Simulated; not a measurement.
# I: stress in a strained cell

I is deformed so: z strained by -2 % at fixed volume. What stress and forces result, by LAPW, PAW and all-electron datasets made for the crystal?

Program: an electronic-structure code. Level of theory: DFT PBE, scalar-relativistic. These are calculated values, not measurements.

1 further run of the same task is left out (set aside as unsound or not needed).

### 1 The starting structure

It takes space group Fm-3m (No. 225, cubic). The conventional cell has a = 5.201 Å, b = 5.201 Å, c = 5.201 Å, α = 90.00°, β = 90.00°, γ = 90.00°. I (site symmetry m-3m) is surrounded by 12 I at 3.68 Å.

Structure file:

```cif
data_structure
_symmetry_space_group_name_H-M 'Fm-3m'
_symmetry_Int_Tables_number 225
_cell_length_a 5.2012
_cell_length_b 5.2012
_cell_length_c 5.2012
_cell_angle_alpha 90.000
_cell_angle_beta 90.000
_cell_angle_gamma 90.000
_cell_volume 140.70
loop_
_atom_site_label
_atom_site_type_symbol
_atom_site_symmetry_multiplicity
_atom_site_Wyckoff_symbol
_atom_site_fract_x
_atom_site_fract_y
_atom_site_fract_z
_atom_site_occupancy
I1 I 4 a 0.00000 0.00000 0.00000 1
```

The file gives the conventional cell by its symmetry; the runs use the cell typed in the input.

### 2 After the deformation

Space group Fm-3m before, I4/mmm after.

### 3 Full-potential LAPW

input.yaml

```yaml
crystal:
  lattice:
    - [0.0, 2.6269942857, 2.5485798296]
    - [2.6269942857, 0.0, 2.5485798296]
    - [2.6269942857, 2.6269942857, 0.0]
  atoms:
    - { symbol: I, position: [0.0, 0.0, 0.0] }
kpoints:
  mp_grid: { grid: [14, 14, 14] }
scf:
  occupations: { method: fermi_dirac, width: 0.08 }
hamiltonian:
  xc: pbe
  pseudopotentials: { kind: all_electron, lapw: { basis_error: 0.001 } }
output:
  forces: true
  stress: true
  eigenvalues: true
```

The run is started by

```bash
dft run input.yaml --threads 1 --pin off --max-ram 2048MiB --backend cpu --events-out ev --progress --plain --runs-dir out
```

Output, cut to the lines that bear on the results:

```text
LAPW: plane waves up to 5.371 Å⁻¹, error target 1.0e-3 eV per atom; small_component_spin mean_spin; I in spheres of 1.830 Å, 25 of its electrons in bands, Dirac shells []
[...]
Pseudopotentials: kind: all_electron
Pseudopotential: I, LAPW, valence charge 25, Koelling and Harmon's equation, gaussian nucleus
Functional definition: PBE
[...]
Crystal: 1 atoms, lattice volume = 35.176 Å³
Basis set: ecut = 109.91270082857378 eV, 97 PW (Γ), exchange–correlation at level 2
Bands: 17, of which v1, the nominal top of the filled ones, is band 13 counted from 1 (12 counted from 0)
Symmetry: 16 space group operations
Space group: I4/mmm (ITA 139), of the structure as read, at distance tolerance 3.3e-5 Å
k-points: 244 of 2744
[...]
SCF iter   1: F=—  HF=-193641.423884 eV  |F-HF|=—  |Δ(HF+E_count)|=         —  Δρ=1.89e-3  dr2=7.89e-4  ethr=3.15e-6  ⟨swp⟩=4.5  Hψ=30475  notcnv=0
[...]
SCF iter   6: F=-193641.423173 eV  HF=-193641.423173 eV  |F-HF|=1.75e-9  |Δ(HF+E_count)|=   8.67e-8  Δρ=1.71e-6  dr2=9.37e-10  ethr=9.77e-11  ⟨swp⟩=3.0  Hψ=13602  notcnv=0
[...]
SCF converged after 6 iterations
Free energy (F): -193641.423173 eV
[...]
E sigma→0 (E₀):  -193641.406317 eV
Entropy (-TS):   -0.033712 eV (-33.712 meV/atom)
Fermi energy:    9.084294 eV
[...]
--- Forces (eV/Å), atoms counted from 1 ---
  atom   1  I      0.00000000     0.00000000    -0.00000000
[...]
--- Stress (GPa, compression-positive) ---
        0.238395       0.000000       0.000000
        0.000000       0.238395       0.000000
        0.000000       0.000000      -0.389872
  P = ⅓ Tr σ = 0.0290 GPa (0.290 kbar)
--- Band table (eV; the first three rows and the last of 244) ---
  k-point 0: bands = ["-165.9121", "-112.9121", "-112.8958", "-112.8958", "-35.6916", "-35.6892", "-35.6892", "-35.6758", "-35.6744", "-4.3008", "10.0681", "10.0681", "10.0704", "16.2423", "18.7947", "18.7947", "19.0552"]
[...]
```

Wall time 13 s (1 thread, shared host).

Read from it: pressure 0.03 GPa; no gap.

### 4 PAW with frozen cores

Edit input.yaml of step 3 so:

```diff
@@ -13,3 +13,3 @@
   xc: pbe
-  pseudopotentials: { kind: all_electron, lapw: { basis_error: 0.001 } }
+  pseudopotentials: { kind: paw }
 output:
@@ -18 +18,2 @@
   eigenvalues: true
+  efg: { contact_densities: true }
```

The run is started by

```bash
dft run input.yaml --threads 1 --pin off --max-ram 2048MiB --backend cpu --events-out ev --progress --plain --runs-dir out
```

Output, cut to the lines that bear on the results:

```text
I: output.efg is read without spin–orbit coupling, which moves field gradients at and beside such atoms by some per cent and up to a factor of two; PAW files take it under magnetization.noncollinear and magnetization.spin_orbit
[...]
Pseudopotentials: kind: paw
Pseudopotential: I, paw, valence charge 17, recommended cutoff 420 eV (normal)
[... 1 set-up line as earlier in the session ...]
[...]
Crystal: 1 atoms, lattice volume = 35.176 Å³
Basis set: ecut = 420 eV, 693 PW (Γ), exchange–correlation on 50×50×50 points (8 copies of the dense FFT grid, shifted against one another)
Bands: 13, of which v1, the nominal top of the filled ones, is band 9 counted from 1 (8 counted from 0)
[... 2 set-up lines as earlier in the session ...]
k-points: 244 of 2744
[...]
SCF converged after 7 iterations
Free energy (F): -7512.446606 eV
[...]
E sigma→0 (E₀):  -7512.429749 eV
Entropy (-TS):   -0.033713 eV (-33.713 meV/atom)
Fermi energy:    7.249253 eV
[...]
--- Forces (eV/Å), atoms counted from 1 ---
  atom   1  I     -0.00000000     0.00000000     0.00000000
[...]
--- Stress (GPa, compression-positive) ---
        0.231639       0.000000       0.000000
        0.000000       0.231639       0.000000
        0.000000       0.000000      -0.394893
  P = ⅓ Tr σ = 0.0228 GPa (0.228 kbar)
--- PAW observables at the nuclei: V_zz in 10²¹ V/m², potentials from the cell's mean, atoms counted from 1 ---
  atom   1  I  V_zz =    +5.853534   η = 0.0000   by run symmetry: allowed
            electrostatic potential = -8888.477816 V   contact ρ = 1603972.171328 e/Å³
--- Band table (eV; the first three rows and the last of 244) ---
  k-point 0: bands = ["-37.5240", "-37.5213", "-37.5213", "-37.5068", "-37.5054", "-6.1362", "8.2333", "8.2333", "8.2350", "14.4077", "16.9604", "16.9604", "17.2211"]
[...]
```

It took 6.5 s on 1 thread, shared host.

Read from it: pressure 0.02 GPa; no gap; Vzz I 5.85 (η = 0.00) (10²¹ V/m²).

### 5 Datasets made for this crystal

Edit input.yaml of step 4 so:

```diff
@@ -13,3 +13,3 @@
   xc: pbe
-  pseudopotentials: { kind: paw }
+  pseudopotentials: { kind: all_electron, datasets: crystal }
 output:
```

The run is started by

```bash
dft run input.yaml --threads 1 --pin off --max-ram 2048MiB --backend cpu --events-out ev --progress --plain --runs-dir out
```

Output, cut to the lines that bear on the results:

```text
[...]
I: output.efg is read without spin–orbit coupling, which moves field gradients at and beside such atoms by some per cent and up to a factor of two; PAW files take it under magnetization.noncollinear and magnetization.spin_orbit
[...]
[... 1 set-up line as earlier in the session ...]
Pseudopotential: I, paw, valence charge 17, recommended cutoff 160 eV (normal), Koelling and Harmon's equation, gaussian nucleus
[... 1 set-up line as earlier in the session ...]
[...]
Crystal: 1 atoms, lattice volume = 35.176 Å³
Basis set: ecut = 160 eV, 169 PW (Γ), exchange–correlation on 36×36×36 points (8 copies of the dense FFT grid, shifted against one another)
Bands: 8, of which v1, the nominal top of the filled ones, is band 4 counted from 1 (3 counted from 0)
[... 2 set-up lines as earlier in the session ...]
k-points: 244 of 2744
[...]
Fermi energy:    9.084256 eV
[...]
  The terms above E_closure are by the made datasets' own strengths, without shells solved beside the bands.
--- Forces (eV/Å), atoms counted from 1 ---
  atom   1  I      0.00000000     0.00000000    -0.00000000
[...]
--- Stress (GPa, compression-positive) ---
        0.237736       0.000000       0.000000
        0.000000       0.237736       0.000000
        0.000000       0.000000      -0.392046
  P = ⅓ Tr σ = 0.0278 GPa (0.278 kbar)
  It holds what live shells' own plane waves past their cutoff add
--- PAW observables at the nuclei: V_zz in 10²¹ V/m², potentials from the cell's mean, atoms counted from 1 ---
  atom   1  I  V_zz =    +5.903266   η = 0.0000   by run symmetry: allowed
            electrostatic potential = -8888.466331 V   contact ρ = 1603782.654630 e/Å³
--- Band table (eV; the first three rows and the last of 244) ---
  k-point 0: bands = ["-4.3008", "10.0680", "10.0680", "10.0706", "16.2422", "18.7948"]
[...]
```

Wall time 6.1 s (1 thread, shared host).

Result: pressure 0.03 GPa; no gap; Vzz I 5.90 (η = 0.00) (10²¹ V/m²).

### 6 Side by side

Stress (GPa, compression positive):

| method | xx | yy | zz | yz | xz | xy |
| --- | --- | --- | --- | --- | --- | --- |
| LAPW | 0.24 | 0.24 | -0.39 | 0.00 | 0.00 | 0.00 |
| PAW | 0.23 | 0.23 | -0.39 | 0.00 | 0.00 | 0.00 |
| crystal datasets | 0.24 | 0.24 | -0.39 | 0.00 | 0.00 | 0.00 |

```
          method  pressure (GPa)  Vzz I (10²¹ V/m²)  SCF cycles, all passes   time
            LAPW            0.03                  –                       6   13 s
             PAW            0.02               5.85                       7  6.5 s
crystal datasets            0.03               5.90                       5  6.1 s
```

### 7 Results

```
                                 quantity                                           value
                                 pressure  LAPW 0.03, PAW 0.02, crystal datasets 0.03 GPa
largest shear or deviatoric stress (LAPW)                                        0.42 GPa
```

What this shows: The largest part of the stress beyond the pressure is 0.42 GPa in size, in the zz component. No run of the undeformed cell stands beside it, so the pressure holds what the given cell had before the change. PAW: stress within 0.01 GPa of LAPW. Crystal datasets: stress within 0.01 GPa of LAPW. Spin-orbit coupling is left out, though the cell holds I; in elements this heavy it can shift bands and gaps by tenths of an eV. I has an odd count of electrons, so a run without spin can force a false metal and spoil its energy.
